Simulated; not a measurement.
Results of PBE (PAW) for fcc Pb.

Settings: plane-wave cutoff 500 eV, 6×16×1 k mesh (along the axes of the cell as run), Fermi–Dirac smearing 0.1 eV, scalar-relativistic PAW data made under PBE.

Estimate the surface energy of the (221) face and work function of the (221) face that the calculation returns.


surface energy of the (221) face: 0.31 J/m²
work function of the (221) face: 3.73 eV

The slab of 18 atoms is relaxed and unreconstructed.

Spin–orbit coupling is not included; it can shift volumes and moduli of such heavy elements.

Static lattice: no zero-point or thermal effects.

Computing time: roughly 3 core-hours.
